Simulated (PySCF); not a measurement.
# Substituent chemical shifts

Parent skeleton `[cH:1]1[cH:2][cH:3][o:4][cH:5]1`; one hydrogen on atom 3 is replaced by X. Hydrogens on one atom are averaged.

Computational details: GFN2-xTB geometry, shieldings: GIAO PBE0/pcSseg-1, in PySCF 2.14 (rapidly exchanging positions averaged, single conformer, in vacuum, non-relativistic Hamiltonian).

Scale: 13C (σ = 186.93 ppm) and 1H (σ = 31.72 ppm) vs TMS; H2O for 17O (σ = 336.08 ppm) (reference shieldings calculated alike).

Parent (X = H): C1 116.7, C2 116.7, C3 147.1, O4 303.6, C5 147.1, H(C1) 6.70, H(C2) 6.70, H(C5) 7.57 ppm. Effects are Δδ = δ(X) − δ(H), positive for deshielding.

Known members:
```
      X    C1     C2     C3     O4     C5  H(C1)  H(C2)  H(C5)
 COOCH3  +2.0  +11.0   +4.7   +3.9   +3.5  +0.10  +0.98  +0.00
  SSiH3  +3.4   -3.6   +5.1   +3.2   -0.5  +0.01  -0.21  -0.11
ethynyl  +1.2  +10.2   -5.2  +11.2   +1.5  -0.02  +0.38  -0.10
 OSiMe3  +2.5  -26.7  +17.3  -18.4  -12.9  -0.14  -1.18  -0.73
   COO-  -2.6   -4.5  +25.4   +9.1   -9.5  -0.60  -0.12  -0.63
```

Four more derivatives gave (Δδ, ppm):
```tsv
compound	C1	C2	C3	O4	C5	H(C1)	H(C2)	H(C5)
1	+3.1	+7.9	+13.2	+4.5	+5.5	+0.21	+1.04	+0.12
2	+1.4	+5.5	+8.3	-3.0	+4.3	+0.12	+0.55	+0.09
3	+1.9	-4.4	+6.6	-18.5	-1.1	+0.04	+0.29	-0.07
4	+1.0	+7.0	-3.8	+10.4	+0.1	-0.08	+0.15	-0.17
```

**Question.** Their substituents are 2-furyl, CHO, SO3H, propynyl. Which is which?

**Answer.** 1: X = CHO (O=Cc1ccco1); 2: X = SO3H (O=S(=O)(O)c1ccco1); 3: X = 2-furyl (c1coc(-c2ccco2)c1); 4: X = propynyl (CC#Cc1ccco1).

Unscaled 17O shifts of doubly bonded oxygen tend to come out too high, by tens of ppm or more. Experimental scales use liquid or dissolved standards, which lie at an offset from isolated H2O (liquid H2O: subtract about 36 ppm).

Run times: 10 timed runs behind this (PBE0/pcSseg-1 NMR shielding; inputs of 9 to 22 atoms) took 7.3 to 51 s of wall time each (median 18 s), on one thread (processor not recorded).
